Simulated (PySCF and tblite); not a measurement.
Results of a calculation; reference values are marked as such.
**Conformers and averaged properties: C5H8, numbered as in [CH2:1]=[CH:2]/[CH:3]=[CH:4]/[CH3:5]**

Search: ETKDG and KDG, MMFF94s, GFN2-xTB, 60 starts; geometries at PBE0-D3(BJ)/def2-SVP. Energies: TPSS-D3(BJ)/def2-TZVP, with GFN2-xTB thermal terms (modes under about 100 cm⁻¹ blended into free rotors). Symmetry numbers and mirror images are counted. Conformers within 3 kcal/mol (GFN2-xTB free energy) were kept, 3 at most. GIAO shieldings: PBE0/pcSseg-1. Couplings: B3LYP/6-31G* with pcJ-1 on H (gas phase; spin-dipole term only for pairs with B, N, F, Si or P). TDDFT excitations: CAM-B3LYP/def2-SVPD. Couplings are for ¹H. H–H couplings come out 0.1 to 0.9 Hz lower than with pcJ-1 on all atoms. Shifts are against TMS (¹H), TMS (¹³C) at the same level; of two unlike H on one atom, a is the less shielded. (PySCF 2.14, tblite 0.8.)

Torsions listed: C1–C2–C3–C4. Of a mirror pair one member is shown.

```json
{"conformer": "1", "shape": "180°", "symmetry": "Cs", "E(GFN2, own minimum) kcal/mol": "0.00", "E(DFT) kcal/mol": "0.00", "G(298.15 K) kcal/mol": "0.00", "weight %": "99.3", "dipole D": "0.68"}
{"conformer": "2", "shape": "29°", "symmetry": "C1 (pair)", "E(GFN2, own minimum) kcal/mol": "2.12", "E(DFT) kcal/mol": "3.59", "G(298.15 K) kcal/mol": "2.96", "weight %": "0.7", "dipole D": "0.56"}
```

Weights (%) against temperature:

```
 T (K)     1    2  S(mix) cal/mol/K
   220  99.9  0.1              0.01
   260  99.7  0.3              0.04
298.15  99.3  0.7              0.09
   340  98.6  1.4              0.16
   380  97.7  2.3              0.25
```

Averaged shifts at 298.15 K. ¹H: 6.36 (H2, 1H), 6.17 (H3, 1H), 5.79 (H4, 1H), 5.30 (H1a, 1H), 5.21 (H1b, 1H), 1.88 (H5, 3H) ppm. ¹³C: 145.6 (C2), 140.1 (C3), 139.0 (C4), 122.1 (C1), 21.6 (C5) ppm.

Averaged couplings (Hz): ²J(H1b,H1a) 1.3, ³J(H1b,H2) 11.2, ³J(H1a,H2) 16.8, ³J(H2,H3) 10.4, ³J(H3,H4) 14.4, ³J(H4,H5) 7.9, ²J(H5,H5) -17.0.

Coordinates of conformer 1 (Å):

```xyz
13

C     2.624    0.472    0.688
C     1.542   -0.258    0.382
C     0.194    0.270    0.275
C    -0.884   -0.470   -0.033
C    -2.277    0.042   -0.150
H     3.618    0.024    0.755
H     2.547    1.547    0.881
H     1.659   -1.333    0.194
H     0.068    1.345    0.461
H    -0.738   -1.543   -0.216
H    -2.687   -0.142   -1.159
H    -2.332    1.123    0.048
H    -2.952   -0.471    0.555
```

Shifts are unscaled: against experiment ¹³C can be off by 15 ppm or more and ¹H by 0.8 ppm.

Search and properties took 2.2 min on 1 thread of Arm Neoverse V1, shared host (rough), launched as `OMP_NUM_THREADS=1 python ens_run.py task.json out`.
